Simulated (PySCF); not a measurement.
Screening by computed properties: pick the candidate that meets the target.

Species are written as SMILES; each is one conformer at its optimised geometry, gas phase, non-relativistic unless stated; the electronic structure was computed with PySCF and density fitting.

The conformers computed, where there is a choice (atom-mapped SMILES and torsion angles):
- `[CH2:1]=[CH:2][SiH2:3][O:4][C:5]([CH3:6])=[S:7]`: C1–C2–Si3–O4 179°, C2–Si3–O4–C5 180°, Si3–O4–C5–C6 180°
- `[OH:1][SiH2:2][SiH2:3][c:4]1[cH:5][cH:6][cH:7][s:8]1`: O1–Si2–Si3–C4 -55°, Si2–Si3–C4–C5 100°, H–O1–Si2–Si3 57°
- `[F:1][SiH2:2][CH:3]([SiH3:4])[SiH3:5]`: F1–Si2–C3–Si4 -66°
- `[CH3:1][Si@H:2]([SiH3:3])[SiH2:4][F:5]`: C1–Si2–Si4–F5 162°
- `[CH3:1][C:2]([CH3:3])([F:4])[C:5](=[O:6])[Cl:7]`: C1–C2–C5–O6 85°

Question: Wanted: HOMO energy between -9.6 eV and -8.8 eV (CAM-B3LYP/def2-SVPD) and HOMO–LUMO gap above 9 eV (CAM-B3LYP/def2-SVPD), at GFN2-xTB geometries. Which candidate meets both?
A. `Cc1nncn1C` (C4H7N3)
B. `C=C[SiH2]OC(C)=S` (C4H8OSSi)
C. `F[SiH2]C([SiH3])[SiH3]` (CH9FSi3)
D. `c1c(scc1)[SiH2][SiH2]O` (C4H8OSSi2)
E. `C#CC` (C3H4)

Answer: E. Computed values:
| species | HOMO energy | HOMO–LUMO gap |
| --- | --- | --- |
| F[SiH2]C([SiH3])[SiH3] (CH9FSi3) | -10.15 eV | 10.85 eV |
| C#CC (C3H4) | -9.13 eV | 10.51 eV |
| Cc1nncn1C (C4H7N3) | -8.45 eV | 9.29 eV |
| c1c(scc1)[SiH2][SiH2]O (C4H8OSSi2) | -8.17 eV | 8.24 eV |
| C=C[SiH2]OC(C)=S (C4H8OSSi) | -7.96 eV | 7.56 eV |

Question: Wanted: dipole moment between 1 D and 4 D (CAM-B3LYP/def2-SVPD) and static isotropic polarisability below 95 au (CAM-B3LYP/def2-SVPD), at GFN2-xTB geometries. Which candidate meets both?
A. `Cc1nncn1C` (C4H7N3)
B. `C#CC` (C3H4)
C. `F[SiH2]C([SiH3])[SiH3]` (CH9FSi3)
D. `c1c(scc1)[SiH2][SiH2]O` (C4H8OSSi2)
E. `C=C[SiH2]OC(C)=S` (C4H8OSSi)

Answer: C. Computed values:
```csv
species,dipole moment,static isotropic polarisability
C#CC (C3H4),0.80 D,34.9 au
c1c(scc1)[SiH2][SiH2]O (C4H8OSSi2),1.76 D,120.6 au
F[SiH2]C([SiH3])[SiH3] (CH9FSi3),2.00 D,90.6 au
C=C[SiH2]OC(C)=S (C4H8OSSi),2.63 D,98.9 au
Cc1nncn1C (C4H7N3),6.27 D,65.0 au
```

Question: Wanted: smallest rotational constant below 0.7 GHz (GFN2-xTB) and lowest triplet excitation (Tamm–Dancoff) below 5.2 eV (TDA CAM-B3LYP/def2-SVPD), at GFN2-xTB geometries. Which candidate meets both?
A. `C=C[SiH2]OC(C)=S` (C4H8OSSi)
B. `Cc1nncn1C` (C4H7N3)
C. `F[SiH2]C([SiH3])[SiH3]` (CH9FSi3)
D. `C#CC` (C3H4)
E. `CC(C)(F)C(=O)Cl` (C4H6ClFO)
F. `O[SiH2][SiH2]c1cccs1` (C4H8OSSi2)
G. `C[Si@H]([SiH3])[SiH2]F` (CH9FSi3)

Answer: F. Computed values:
```csv
species,smallest rotational constant,lowest triplet excitation (Tamm–Dancoff)
O[SiH2][SiH2]c1cccs1 (C4H8OSSi2),0.646 GHz,3.67 eV
C=C[SiH2]OC(C)=S (C4H8OSSi),0.741 GHz,3.02 eV
C[Si@H]([SiH3])[SiH2]F (CH9FSi3),1.021 GHz,5.30 eV
F[SiH2]C([SiH3])[SiH3] (CH9FSi3),1.259 GHz,7.17 eV
CC(C)(F)C(=O)Cl (C4H6ClFO),1.477 GHz,4.47 eV
Cc1nncn1C (C4H7N3),1.883 GHz,5.02 eV
C#CC (C3H4),8.724 GHz,5.54 eV
```

Question: Wanted: lowest singlet excitation between 4 eV and 6.4 eV (TDDFT CAM-B3LYP/def2-SVPD) and electronic spatial extent ⟨r²⟩ about the centre of nuclear charge above 1300 bohr² (CAM-B3LYP/def2-SVPD), at GFN2-xTB geometries. Which candidate meets both?
A. `F[SiH2]C([SiH3])[SiH3]` (CH9FSi3)
B. `ClC(=O)C(C)(F)C` (C4H6ClFO)
C. `Cc1nncn1C` (C4H7N3)
D. `C(C)(=S)O[SiH2]C=C` (C4H8OSSi)
E. `C#CC` (C3H4)
F. `O[SiH2][SiH2]c1cccs1` (C4H8OSSi2)

Answer: F. Computed values:
```
                         species  lowest singlet excitation  electronic spatial extent ⟨r²⟩ about the centre of nuclear charge
   C(C)(=S)O[SiH2]C=C (C4H8OSSi)                    3.38 eV                                                         1510 bohr²
      ClC(=O)C(C)(F)C (C4H6ClFO)                    4.99 eV                                                          879 bohr²
O[SiH2][SiH2]c1cccs1 (C4H8OSSi2)                    5.40 eV                                                         1891 bohr²
              Cc1nncn1C (C4H7N3)                    6.04 eV                                                          666 bohr²
                     C#CC (C3H4)                    6.72 eV                                                          177 bohr²
F[SiH2]C([SiH3])[SiH3] (CH9FSi3)                    7.55 eV                                                         1030 bohr²
```

Time and hardware: 7 timed runs behind this (TDDFT CAM-B3LYP/def2-SVPD; inputs of 7 to 16 atoms) took 4.2 s to 2.4 min of wall time each (median 94 s), on one thread of Arm Neoverse N1 or Intel Xeon at 2.5 GHz (where recorded). Some hosts were shared, so the times are rough.
